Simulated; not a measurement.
Program: an electronic-structure code.

input.yaml

```yaml
crystal:
  periodic: [false, false, false]
  atoms:
    - { symbol: C, position_ang: [-0.450789, -1.058819, 0.967144] }
    - { symbol: C, position_ang: [0.297394, -0.103375, 0.06982] }
    - { symbol: O, position_ang: [1.638251, -0.137029, 0.465711] }
    - { symbol: C, position_ang: [0.000243, -0.196345, -1.414627] }
    - { symbol: "N", position_ang: [-0.57102, 0.930934, -1.579093] }
    - { symbol: C, position_ang: [-0.356236, 1.293847, -0.154621] }
    - { symbol: H, position_ang: [-0.036279, -2.065367, 0.868589] }
    - { symbol: H, position_ang: [-1.513842, -1.086553, 0.717659] }
    - { symbol: H, position_ang: [-0.337748, -0.745978, 2.00876] }
    - { symbol: H, position_ang: [2.144123, 0.444969, -0.100591] }
    - { symbol: H, position_ang: [0.164532, -0.957069, -2.179783] }
    - { symbol: H, position_ang: [-1.285261, 1.506484, 0.382753] }
    - { symbol: H, position_ang: [0.32713, 2.1394, -0.036621] }
basis:
  gaussian: { orbitals: cc-pVDZ }
hamiltonian:
  xc: { name: BHLYP }
neb:
  order_check: false
  images: 7
  f_tol: 0.05
  max_iterations: 8
  initial_path: idpp
  final_atoms:
    - { symbol: H, position_ang: [0.50261023, 2.10593916, 0.03948739] }
    - { symbol: H, position_ang: [-1.11456809, 1.57994217, 0.5726718] }
    - { symbol: H, position_ang: [-0.10626329, -0.84242761, -2.22947464] }
    - { symbol: H, position_ang: [2.15748605, 0.27749116, -0.27233813] }
    - { symbol: H, position_ang: [-1.53235571, -0.99819626, 0.79845757] }
    - { symbol: H, position_ang: [-0.13779864, -2.10191512, 0.76448419] }
    - { symbol: H, position_ang: [-0.22340264, -0.83006589, 1.99190672] }
    - { symbol: C, position_ang: [-0.25691639, 1.3251167, -0.05705091] }
    - { symbol: "N", position_ang: [-0.62498307, 1.06145316, -1.47251228] }
    - { symbol: C, position_ang: [-0.13861152, -0.11519972, -1.41624726] }
    - { symbol: O, position_ang: [1.65540858, -0.29432033, 0.30764145] }
    - { symbol: C, position_ang: [0.29318837, -0.13060767, 0.03737921] }
    - { symbol: C, position_ang: [-0.45329588, -1.07211074, 0.9506949] }
```

Command:

```bash
$ dft run input.yaml --threads 2 --pin off --max-ram 3072MiB --backend cpu --events-out ev --progress --plain --runs-dir out
```

Problem. Does this input run?

Solution. The program refused the input.

```
Error: 12 input errors — fix all and re-run
  1. invalid value for `neb.final_atoms`: atom 0 is H but atom 0 of crystal.atoms is C — the final endpoint must list the same atoms in the same order
  2. invalid value for `neb.final_atoms`: atom 1 is H but atom 1 of crystal.atoms is C — the final endpoint must list the same atoms in the same order
  3. invalid value for `neb.final_atoms`: atom 2 is H but atom 2 of crystal.atoms is O — the final endpoint must list the same atoms in the same order
  4. invalid value for `neb.final_atoms`: atom 3 is H but atom 3 of crystal.atoms is C — the final endpoint must list the same atoms in the same order
  5. invalid value for `neb.final_atoms`: atom 4 is H but atom 4 of crystal.atoms is N — the final endpoint must list the same atoms in the same order
  6. invalid value for `neb.final_atoms`: atom 5 is H but atom 5 of crystal.atoms is C — the final endpoint must list the same atoms in the same order
  7. invalid value for `neb.final_atoms`: atom 7 is C but atom 7 of crystal.atoms is H — the final endpoint must list the same atoms in the same order
  8. invalid value for `neb.final_atoms`: atom 8 is N but atom 8 of crystal.atoms is H — the final endpoint must list the same atoms in the same order
  9. invalid value for `neb.final_atoms`: atom 9 is C but atom 9 of crystal.atoms is H — the final endpoint must list the same atoms in the same order
 10. invalid value for `neb.final_atoms`: atom 10 is O but atom 10 of crystal.atoms is H — the final endpoint must list the same atoms in the same order
 11. invalid value for `neb.final_atoms`: atom 11 is C but atom 11 of crystal.atoms is H — the final endpoint must list the same atoms in the same order
 12. invalid value for `neb.final_atoms`: atom 12 is C but atom 12 of crystal.atoms is H — the final endpoint must list the same atoms in the same order
```

The BHLYP/cc-pVDZ path search behind this (13 atoms in its input) lasted 0.17 s of wall time on 2 threads of AMD EPYC 9B14 (Zen 4). The host was shared, so the time is rough. The program was a development build.
